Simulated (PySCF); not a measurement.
Allylamine, C₃H₇N.
Cartesian coordinates in Å at the PBE0-D3(BJ)/def2-SVP level; atoms count from 1:
```
atom  x, y, z in Å
C1     1.8363    0.1318    0.0317
C2     0.5901    0.6051    0.0278
C3    -0.6122   -0.1445   -0.4545
N4    -1.6592   -0.1296    0.5492
H5     2.0638   -0.8770   -0.3296
H6     2.6768    0.7325    0.3891
H7     0.3831    1.6123    0.4100
H8    -1.0030    0.3701   -1.3517
H9    -0.2948   -1.1543   -0.7935
H10   -1.3741   -0.6730    1.3616
H11   -2.5089   -0.5588    0.1909
```

The closed-shell ground state was solved at several levels (PySCF, density fitting, gas phase, non-relativistic).

```csv
level,basis functions,total energy (Eh),HOMO (eV),LUMO (eV),gap (eV),dipole (D)
PBE0/def2-SVPD,136,-172.9267,-7.01,0.16,7.17,1.26
B3LYP/pcJ-1,178,-173.2676,-6.59,0.07,6.66,1.35
HF/pcSseg-2,242,-172.1567,-9.89,2.72,12.61,1.35
```

(1) Estimate the row for PBE0/pcSseg-1, a basis of 103 functions; the other rows only guide the guess.

(2) Over all these levels, which gives the widest orbital gap and which the narrowest?

(3) How far do the dipole and the HOMO energy spread over the levels?

Results:

(1) Total energy -173.0169 Eh, HOMO -6.87 eV, LUMO 0.29 eV, gap 7.16 eV, dipole 1.37 D.

(2) HF/pcSseg-2 (Hartree–Fock, all exact exchange) has the widest, 12.61 eV, and B3LYP/pcJ-1 (global hybrid, 20 % exact exchange) the narrowest, 6.66 eV. Functional and basis both differ between the two, so the spread mixes both effects. The HOMO need not be the same orbital at Hartree–Fock and at DFT levels.

(3) The dipole runs from 1.26 to 1.37 D (mean 1.33 D) and the HOMO from -9.89 to -6.59 eV.

One conformer stands for the species.

Wall times with 11 atoms in the input: PBE0/pcSseg-1 NMR shielding, 8.5 s; HF/pcSseg-2 NMR shielding, 9 s; B3LYP/pcJ-1 indirect spin-spin coupling, 12 s; TDDFT PBE0/def2-SVPD, 44 s. They ran on one thread of Arm Neoverse V1. This isn't a like-for-like benchmark. The hosts were shared, so the times are rough.
